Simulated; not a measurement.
How the smallest direct gap on the k points sampled of 4H SiC moves with the method

No measured value is used here.

```csv
level (code),value (eV),cell (Å³/atom)
LDA,3.27,10.36
PBE,3.32,10.36
revPBE,3.35,10.62
PBE-D4,3.35,10.30
r²SCAN+rVV10,3.75,10.30
B3LYP (VWN-RPA form),5.02,10.36
HSE06,4.34,10.36
Hartree–Fock,11.16,10.36
G0W0@PBE,4.47,10.36
```

At these levels the smallest gap is indirect and lower: LDA 2.15, PBE 2.20, revPBE 2.23, PBE-D4 2.23, r²SCAN+rVV10 2.57, B3LYP (VWN-RPA form) 3.82, HSE06 3.11, Hartree–Fock 9.62, G0W0@PBE 3.25 eV. Computed values are for a static lattice.  G0W0@PBE: the correction to the complete basis was taken at k points off the band edges. Values are at the measured cell; revPBE at the level's own equilibrium cell; PBE-D4 at the level's own relaxed cell; r²SCAN+rVV10 at the level's own relaxed cell. Cutoffs and k meshes differ between the levels. The program's density-functional and Hartree–Fock values are scalar-relativistic unless marked +SOC, with PAW data made under PBE.

The program is a first-principles code.
